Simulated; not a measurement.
`C/N=C/S` + `CCC(C)S` → `CC(C)C(C)S` + `N=CS`  (formal exchange of groups at a C–N bond)

Computed with an electronic-structure code on PBE0-D4/def2-TZVP structures; ΔE is electronic, products minus reactants. CCSD(T)/CBS is the MP2 limit (def2-TZVPP, def2-QZVPP) plus CCSD(T) − MP2 in def2-TZVPP, frozen cores. This one scheme is used for every species. One conformer a species, not always the lowest.

```csv
species,HF/def2-QZVPP energy (Eh)
`C/N=C/S`,-530.68086
`CCC(C)S`,-554.91713
`CC(C)C(C)S`,-593.96363
`N=CS`,-491.63740
```

Problem. Work out ΔE.

Solution. ΔE = (-593.96363) + (-491.63740) − (-530.68086) − (-554.91713) = -0.00304 Eh = -1.9 kcal/mol. CCSD(T)/CBS gives -5.7 kcal/mol.

Largest T1 diagnostic among the species: 0.014.

The D4 term adds −1.6 kcal/mol with B3LYP and −0.9 kcal/mol with PBE0; it sums over pairs of atoms, weighted by their polarisabilities, and B3LYP, whose exchange is more repulsive, gets the larger term. In def2-TZVPP, CCSD(T) changes the Hartree–Fock value by −3.6 kcal/mol (the triples alone add −0.4 kcal/mol) and MP2 changes it by −4.1 kcal/mol.

B3LYP here is the variant with VWN-RPA as its local correlation; programs differ in this.

Wall times of runs on species here: PBE0-D4/def2-TZVP vibrational analysis (2 runs), 2.2 to 4.3 min each. They ran on 2 to 4 threads of Arm Neoverse V1 or Intel Xeon. Shared hosts; development build.
